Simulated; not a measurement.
in.yaml

```yaml
crystal:
  periodic: [false, false, false]
  atoms:
    - {symbol: W, position_ang: [0.013577, 0.005155, 0.156998]}
    - {symbol: O, position_ang: [-0.151297, -0.103168, -1.667257]}
    - {symbol: H, position_ang: [-0.074677, 0.697409, -2.170118]}
basis:
  gaussian: {orbitals: def2-SVP, fitting: {mean_field: def2-universal-jkfit}}
magnetization: {spin_polarized: true, initial_magnetization: 1}
hamiltonian: {xc: hf}
output: {orbitals: {seedname: orbitals}}
```

```sh
$ dft run in.yaml --threads 1 --pin off --events-out ev --progress --plain --max-ram 2393MiB
```

(1) Roughly how long does this take on 1 thread of Arm Neoverse V1, shared host, and how much host memory?

```
322 factors; integrals over basis functions are off by at most 1.6e-1 eV
mean field evaluation 1: about -3851.6362 eV, gradient 2.3e1 eV
mean field evaluation 2: about -3852.5737 eV, gradient 1.9e1 eV
mean field evaluation 4: about -3854.0494 eV, gradient 8.8e-1 eV
mean field evaluation 8: about -3854.2082 eV, gradient 4.9e-1 eV
mean field evaluation 16: about -3854.8021 eV, gradient 5.0e0 eV
mean field evaluation 32: about -3855.4081 eV, gradient 8.2e-5 eV
mean field evaluation 64: about -3855.3844 eV, gradient 1.5e-1 eV
mean field evaluation 96: about -3855.3838 eV, gradient 1.5e-1 eV
mean field evaluation 128: about -3855.3299 eV, gradient 2.5e-1 eV
mean field evaluation 160: about -3855.3680 eV, gradient 1.6e-1 eV
mean field evaluation 192: about -3851.3805 eV, gradient 1.2e1 eV
mean field evaluation 224: about -3854.8722 eV, gradient 1.2e0 eV
mean field evaluation 256: about -3854.8306 eV, gradient 1.6e0 eV
mean field evaluation 288: about -3854.8317 eV, gradient 2.8e-1 eV
mean field evaluation 320: about -3854.4526 eV, gradient 9.0e-1 eV
mean field evaluation 352: about -3854.4592 eV, gradient 5.5e-1 eV
mean field evaluation 384: about -3854.3144 eV, gradient 8.7e-2 eV
mean field evaluation 416: about -3852.6994 eV, gradient 1.6e1 eV
mean field evaluation 448: about -3854.0830 eV, gradient 2.5e0 eV
mean field evaluation 480: about -3854.0731 eV, gradient 5.0e-1 eV
mean field evaluation 512: about -3855.3189 eV, gradient 3.3e-1 eV
mean field evaluation 544: about -3855.1049 eV, gradient 5.5e-1 eV
mean field evaluation 576: about -3854.7294 eV, gradient 5.0e0 eV
mean field -3855.40805377 eV, -141.6836326865 hartree, gradient 1.5e-6 eV, S^2 2.286151; 12 other end points of the search recorded, 0 dependent functions left out
reference -3855.40805377 eV, -141.6836326865 hartree; 12, 11 occupied and 39, 40 virtual orbitals, 322 factors
Total energy: -3855.40805377 eV, -141.6836326865 hartree
```

Results:

(1) 7.5 s wall and 0.16 GiB.
